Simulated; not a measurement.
The input, for the program:

```yaml
crystal:
  periodic: [false, false, false]
  atoms:
    - {symbol: Si, position_ang: [0.000459, 0.004589, 0.489051]}
    - {symbol: N, position_ang: [-0.000374, -0.011554, -1.159654]}
    - {symbol: H, position_ang: [0.047590, 1.299349, 1.229061]}
    - {symbol: H, position_ang: [-0.055187, -1.266652, 1.258863]}
basis:
  gaussian: {orbitals: cc-pVDZ, point_charges: [{charge: 1.00, position_ang: [4.150, -0.443, 0.317]}]}
magnetization: {spin_polarized: false, initial_magnetization: 1}
correlation: {method: bccd_t, electrons: outside_noble_gas, diis_vectors: 12}
```

```sh
$ dft run in.yaml --threads 1 --pin off --events-out ev --progress --plain --max-ram 2393MiB
```

Log:

```
405 factors; integrals over basis functions are off by at most 1.2e-3 eV
mean field evaluation 1: about -9368.7809 eV, gradient 2.9e1 eV
mean field evaluation 2: about -9368.7840 eV, gradient 2.9e1 eV
mean field evaluation 4: about -9372.3894 eV, gradient 3.0e0 eV
mean field evaluation 8: about -9372.4854 eV, gradient 2.5e-1 eV
mean field evaluation 16: about -9372.4662 eV, gradient 1.4e0 eV
mean field evaluation 32: about -9371.0742 eV, gradient 9.1e-2 eV
mean field evaluation 64: about -9369.0558 eV, gradient 2.0e-3 eV
mean field evaluation 96: about -9371.0744 eV, gradient 7.8e-4 eV
mean field evaluation 128: about -9369.0558 eV, gradient 5.6e-3 eV
mean field -9372.48637893 eV, -344.4325215261 hartree, gradient 3.0e-6 eV, S^2 0.750000; 7 other end points of the search recorded, 0 dependent functions left out
mean field evaluation 160: about -9372.6297 eV, gradient 9.8e-1 eV
mean field evaluation 192: about -9373.0383 eV, gradient 1.8e-1 eV
mean field evaluation 224: about -9372.3181 eV, gradient 3.4e0 eV
mean field evaluation 256: about -9372.5120 eV, gradient 9.8e-2 eV
mean field evaluation 288: about -9372.5116 eV, gradient 8.9e-2 eV
mean field evaluation 320: about -9371.4588 eV, gradient 2.0e0 eV
mean field evaluation 352: about -9372.3727 eV, gradient 3.6e0 eV
determinant -9372.48637893 eV, -344.4325215261 hartree, with singles and doubles -9379.80787771 eV, -344.7015816438 hartree
determinant -9371.07436485 eV, -344.3806309660 hartree, with singles and doubles -9378.06330893 eV, -344.6374699234 hartree
determinant -9370.41659473 eV, -344.3564583598 hartree, with singles and doubles -9377.85707557 eV, -344.6298909875 hartree
determinant -9369.05579338 eV, -344.3064498327 hartree, with singles and doubles -9375.86013525 eV, -344.5565047840 hartree
determinant -9372.37271869 eV, -344.4283445896 hartree, with singles and doubles -9379.80104849 eV, -344.7013306743 hartree
determinant -9372.37271869 eV, -344.4283445896 hartree, with singles and doubles -9379.80413736 eV, -344.7014441885 hartree
determinant -9372.48637893 eV, -344.4325215261 hartree, with singles and doubles -9379.81130778 eV, -344.7017076966 hartree
unrestricted determinant -9373.04240419 eV, -344.4529550778 hartree, S^2 1.3019
6 core orbitals not correlated: weight in the atoms' cores, before any rotation towards them, 1.000 or more for the frozen orbitals, at most 0.000 for the correlated occupied ones
reference -9372.48637893 eV, -344.4325215261 hartree; 6, 5 occupied and 30, 31 virtual orbitals, 405 factors
second order -6.39642522 eV of doubles, -0.06982266 eV of singles
cycle   1  -7.29431888 eV  change    3.1e-2 eV  update   2.1e-2
cycle   2  -7.30393464 eV  change   -9.6e-3 eV  update   9.7e-3
cycle   3  -7.30733911 eV  change   -3.4e-3 eV  update   5.5e-3
cycle   4  -7.30295780 eV  change    4.4e-3 eV  update   3.7e-3
cycle   5  -7.30486053 eV  change   -1.9e-3 eV  update   2.4e-3
cycle   6  -7.30382360 eV  change    1.0e-3 eV  update   8.9e-4
cycle   7  -7.30370714 eV  change    1.2e-4 eV  update   3.6e-4
cycle   8  -7.30369716 eV  change    1.0e-5 eV  update   1.8e-4
cycle   9  -7.30357069 eV  change    1.3e-4 eV  update   9.9e-5
cycle  10  -7.30353137 eV  change    3.9e-5 eV  update   5.1e-5
cycle  11  -7.30351129 eV  change    2.0e-5 eV  update   2.2e-5
cycle  12  -7.30349679 eV  change    1.5e-5 eV  update   9.2e-6
cycle  13  -7.30349369 eV  change    3.1e-6 eV  update   3.8e-6
perturbative correction -0.30287850 eV, -0.0111305797 hartree
Total energy: -9380.09275112 eV, -344.7120505484 hartree
```

Ran on 1 thread of Arm Neoverse V1, shared host: 5.5 s wall, 0.16 GiB peak host memory.
